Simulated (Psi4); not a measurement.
# BCl (SMILES [B]Cl): wB97M-V/cc-pCVTZ (sweep point 4)

Aim: the vertical electron affinity of BCl at wB97M-V/cc-pCVTZ (sweep point 4), from 2 runs. 

The calculation is run with Psi4 1.11.

## (1) Starting point

The species is BCl (2 atoms), meant as a singlet with charge 0. As SMILES, `[B]Cl`. Geometry: relaxed at PBE0-D4/def2-TZVP.

Bond lengths: B1–Cl2 1.718 Å.

## (2) The energy at wB97M-V/cc-pCVTZ (sweep point 4)

Input file job.dat:

```
memory 1600 mb

molecule {
  0 1
  B      0.00000000     0.00000000    -0.13163832
  Cl     0.00000000     0.00000000     3.11462770
  units bohr
  symmetry c1
}

set {
  basis cc-pCVTZ
  puream true
  scf_type pk
  dft_radial_points 99
  dft_spherical_points 590
}

energy_value, wavefunction = energy("wb97m-v", return_wfn=True)
```

The run is started by

```sh
$ psi4 -i job.dat -o job.out -n 1
```

job.out:

```text
[...]
  Running in c1 symmetry.
[...]
  Nuclear repulsion =   26.183929313346905
[...]
  Multiplicity = 1
[...]
  Nalpha       = 11
  Nbeta        = 11
[...]
    Number of basis functions: 102
[...]
   @RKS iter   1:  -484.97229399905842   -4.19244e-01   2.26752e-03 DIIS/ADIIS
[...]
   @RKS iter   7:  -484.98403300237464   -1.63992e-07   8.65573e-07 DIIS
[...]
    Orbital Energies [Eh]
    ---------------------
    Doubly Occupied:
       1A   -101.912886     2A     -9.689724     3A     -7.389519
       4A     -7.387394     5A     -7.387394     6A     -7.006465
       7A     -1.006498     8A     -0.612153     9A     -0.488115
      10A     -0.488115    11A     -0.355093
[...]
  @RKS Final Energy:  -484.98403300237464
   => Energetics <=
    Nuclear Repulsion Energy =             26.1839293133469049
    One-Electron Energy =                -719.4959069215724412
    Two-Electron Energy =                 232.8444302944522235
    DFT Exchange-Correlation Energy =     -24.6088584075442256
    Empirical Dispersion Energy =           0.0000000000000000
    VV10 Nonlocal Energy =                  0.0923727189429459
    Total Energy =                       -484.9840330023746446
[...]
 Multipole Moments:
 ------------------------------------------------------------------------------------
     Multipole            Electronic (a.u.)      Nuclear  (a.u.)        Total (a.u.)
 ------------------------------------------------------------------------------------
 L = 1.  Multiply by 2.5417464519 to convert [e a0] to [Debye]
 Dipole X            :         -0.0000000            0.0000000           -0.0000000
 Dipole Y            :          0.0000000            0.0000000            0.0000000
 Dipole Z            :         -0.2659763            0.8694190            0.6034427
 Magnitude           :                                                    0.6034427
[...]
```

Wall time 14 s (1 thread of Intel Xeon Platinum 8488C (Sapphire Rapids), shared host); peak memory 1 GiB.

## (3) The doublet anion at the same level

Input file calc.dat:

```
memory 1600 MB

molecule {
  -1 2
  B      0.00000000     0.00000000    -0.13163832
  Cl     0.00000000     0.00000000     3.11462770
  units bohr
  symmetry c1
}

set basis cc-pCVTZ
set reference uks
set puream true
set scf_type pk
set dft_radial_points 99
set dft_spherical_points 590
set maxiter 100

E, wfn = energy('wb97m-v', return_wfn=True)
```

The run is started by

```sh
$ psi4 -n 1 calc.dat calc.out
```

calc.out:

```text
[...]
  Running in c1 symmetry.
[...]
  Nuclear repulsion =   26.183929313346905
[...]
  Multiplicity = 2
[...]
  Nalpha       = 12
  Nbeta        = 11
[...]
    Number of basis functions: 102
[...]
   @UKS iter   1:  -484.88214826248048   -3.29098e-01   3.56842e-03 ADIIS/DIIS
[...]
   @UKS iter   8:  -484.95994831488741   -1.29753e-07   4.98790e-07 DIIS
[...]
   @S^2 Observed:                7.516814262E-01
[...]
    Orbital Energies [Eh]
    ---------------------
    Alpha Occupied:
       1A   -101.650202     2A     -9.427578     3A     -7.127360
       4A     -7.125919     5A     -7.125189     6A     -6.680448
       7A     -0.748867     8A     -0.355855     9A     -0.245386
      10A     -0.241208    11A     -0.095412    12A      0.035370
    Alpha Virtual:
      13A      0.255139    14A      0.330252    15A      0.445297
      16A      0.457945    17A      0.464507    18A      0.492567
      19A      0.593843    20A      0.631714    21A      0.632299
      22A      0.641333    23A      0.643493    24A      0.706262
      25A      0.713388    26A      0.822653    27A      0.824566
[...]
  @UKS Final Energy:  -484.95994831488741
   => Energetics <=
    Nuclear Repulsion Energy =             26.1839293133469049
    One-Electron Energy =                -725.3038411492575506
    Two-Electron Energy =                 238.7772853282451990
    DFT Exchange-Correlation Energy =     -24.7123220240953465
    Empirical Dispersion Energy =           0.0000000000000000
    VV10 Nonlocal Energy =                  0.0950002168734264
    Total Energy =                       -484.9599483148874128
[...]
 Multipole Moments:
 ------------------------------------------------------------------------------------
     Multipole            Electronic (a.u.)      Nuclear  (a.u.)        Total (a.u.)
 ------------------------------------------------------------------------------------
 L = 1.  Multiply by 2.5417464519 to convert [e a0] to [Debye]
 Dipole X            :         -0.0000000            0.0000000           -0.0000000
 Dipole Y            :          0.0000000            0.0000000            0.0000000
 Dipole Z            :          1.4584555            0.8694190            2.3278745
 Magnitude           :                                                    2.3278745
[...]
```

Wall time 19 s (1 thread of Intel Xeon Platinum 8488C (Sapphire Rapids), shared host); peak memory 1 GiB.

## (4) Outcome

Level: wB97M-V/cc-pCVTZ (sweep point 4).

| quantity | value |
| --- | --- |
| singlet BCl: total energy | -484.98403 Eh |
| singlet BCl: dipole moment | 1.53 D |
| singlet BCl: HOMO energy | -9.66 eV |
| singlet BCl: LUMO energy | 0.32 eV |
| singlet BCl: HOMO–LUMO gap | 9.99 eV |
| doublet anion: total energy | -484.95995 Eh |
| doublet anion: HOMO energy (highest over α and β) | 0.96 eV |
| doublet anion: LUMO energy (lowest over α and β) | 6.94 eV |
| doublet anion: ⟨S²⟩ | 0.752 |
| vertical electron affinity (to the doublet anion) | -0.655 eV |

The anion lies 0.66 eV (63.2 kJ/mol) above the neutral: the electron isn't bound at this level, and such a value depends on the basis. Without diffuse functions anions come out too high. The HOMO (doublet anion) lies at positive energy, 0.96 eV; only total energies tell whether the electron is bound.
